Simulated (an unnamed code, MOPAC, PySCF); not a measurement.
Quantity: vertical ionisation energy (energy after one electron is removed minus that of the parent at the parent's geometry), in eV, for 25 gas-phase cases. Each level is set beside frozen-core CCSD(T)/cc-pVTZ (unnamed code) at the same geometry; that level has limits of its own, so these are differences and not errors against nature. The cases were drawn at random from main-group species without core potentials whose T1 diagnostic is under 0.02 (0.04 for open shells) and whose DFT solution showed no instability where it was tested. HF, MP2 and DFT values come from PySCF or the unnamed code, semi-empirical ones (differences of heats of formation) from MOPAC.

| case | reference level | PBE-D3(BJ)/def2-TZVP |
|---|---|---|
| `BBr` | 10.86 | 10.55 |
| `CC(C)S` (C–C–S–H torsion 64°) | 9.10 | 8.93 |
| `C[SiH2][SiH3]` | 10.20 | 9.84 |
| `CCSC` (C–C–S–C torsion 67°) | 8.54 | 8.35 |
| `FB(F)[SiH3]` | 11.71 | 11.17 |
| `COS` (C–O–S–H torsion 81°) | 9.49 | 9.35 |
| `C#CCN` | 9.82 | 9.31 |
| `C[C](=O)[GeH3]` | 9.03 | 8.82 |
| `CCS` (C–C–S–H torsion 62°) | 9.23 | 9.09 |
| `NC1=CC1` | 8.19 | 7.98 |
| `[Cl][Al]([Cl])[Br]` | 11.37 | 10.51 |
| `CC#CS` | 8.86 | 8.50 |
| `[F][Ga]([F])[Cl]` | 12.75 | 12.24 |
| `[SiH3][GaH][SiH3]` | 9.26 | 8.92 |
| `C#CCS` | 9.47 | 9.07 |
| `[F][Ga]([Cl])[Cl]` | 12.34 | 11.44 |
| `NS` | 9.67 | 9.60 |
| `F[Si](=[SiH2])[SiH3]` | 7.96 | 7.85 |
| `CC(=O)[SiH3]` | 9.17 | 8.94 |
| `[SH][GeH3]` | 9.65 | 9.47 |
| `F/[SiH]=[SiH]\[SiH3]` | 8.14 | 8.02 |
| `CBC` | 11.46 | 10.69 |
| `B1=CO1` | 8.79 | 8.61 |
| `[SeH2]` | 9.75 | 9.77 |
| `[SiH3]B([SiH3])[SiH3]` | 9.96 | 9.42 |

```
level                                            cases  mean signed difference  mean absolute difference  largest
-----------------------------------------------  -----  ----------------------  ------------------------  -------
B3LYP-D3(BJ)/def2-TZVP                              14                  -0.107                     0.135    -0.44
PBE-D3(BJ)/def2-TZVP                                25                  -0.334                     0.336    -0.90
PBE0-D4/def2-TZVP                                    5                  -0.121                     0.134   -0.258
TPSSh-D3(BJ)/def2-TZVP                               5                  -0.299                     0.299    -0.55
frozen-core MP2/cc-pVTZ                             25                  +0.102                     0.135    +0.50
B3LYP/6-31G*                                        25                  -0.214                     0.222    -0.54
PBE/6-31G*                                          21                  -0.401                     0.401    -0.89
SVWN5/6-31G*                                        20                  -0.225                     0.246    -0.74
minus the HOMO energy of AM1                        25                  +0.006                     0.433    -1.93
minus the HOMO energy of B3LYP-D3(BJ)/def2-TZVP     14                   -2.70                      2.70    -2.90
minus the HOMO energy of B3LYP/6-31G*               25                   -2.80                      2.80    -3.33
minus the HOMO energy of HF/3-21G                   25                   +0.48                      0.52    +1.09
minus the HOMO energy of HF/6-31G*                  25                  +0.411                      0.48    +1.26
minus the HOMO energy of HF/STO-3G                  25                   -2.27                      2.27    -4.40
minus the HOMO energy of PBE-D3(BJ)/def2-TZVP       25                   -3.63                      3.63    -4.23
minus the HOMO energy of PBE0-D4/def2-TZVP           5                   -2.47                      2.47    -2.65
minus the HOMO energy of PM3                        25                  +0.046                     0.370    +2.01
minus the HOMO energy of PM6                        25                  -0.411                      0.51    -1.60
minus the HOMO energy of PM7                        25                  -0.128                      0.50    -1.46
minus the HOMO energy of SVWN5/6-31G*               25                   -3.75                      3.75    -4.51
minus the HOMO energy of TPSSh-D3(BJ)/def2-TZVP      5                   -3.03                      3.03    -3.47
HF/6-31G*                                           25                   -0.91                      0.91    -1.37
HF/cc-pVTZ                                          25                   -0.98                      0.98    -1.22
```

PBE-D3(BJ)/def2-TZVP lies farthest off for `[F][Ga]([Cl])[Cl]` (-0.90 eV); `[Cl][Al]([Cl])[Br]` (-0.86 eV); `CBC` (-0.77 eV). It lies closest for `[SeH2]` (+0.023 eV); `NS` (-0.075 eV); `F[Si](=[SiH2])[SiH3]` (-0.105 eV).
